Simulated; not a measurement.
Cubic ReO₃ was calculated with r²SCAN (PAW).

Run with plane-wave cutoff 560 eV, 14×14×14 k mesh, Fermi–Dirac smearing 0.05 eV, no spin polarisation, scalar-relativistic PAW data made under PBE.

Pressure at four volumes; x = ln(V/13.142 Å³). One pressure is withheld.

| V (Å³/atom) | x | P (GPa) |
|---|---|---|
| 12.353 | -0.0619 | 18.90 |
| 13.142 | 0.0000 | 0.00 |
| 13.668 | 0.0392 | -9.51 |
| 13.931 | 0.0583 | ? |

### Question
Pass a parabola P(x) through the three rows shown, estimate the bulk modulus and its pressure derivative near zero pressure, and predict the withheld pressure.

### Answer
Slopes between the rows: (0.00 − (18.90))/(0.0000 − (-0.0619)) = -305.33 and (-9.51 − (0.00))/(0.0392 − (0.0000)) = -242.60 GPa. Their difference over the span 0.1011 is c = 62.73/0.1011 = 620.5 GPa, so P(x) = 18.90 + (-305.33)(x − (-0.0619)) + 620.5 (x − (-0.0619))(x − (0.0000)). At the middle row B = −dP/dx = −[-305.33 + 620.5 × 0.0619] = 266.9 GPa, and B′ = dB/dP = 2c/B = 4.6. At x = 0.0583 the parabola gives -13.45 GPa; the run gives -13.52 GPa. The Birch–Murnaghan fit to the energies at all volumes has B0 = 265 GPa and B′ = 4.6.

Spin–orbit coupling is not included.

The program is a first-principles code.
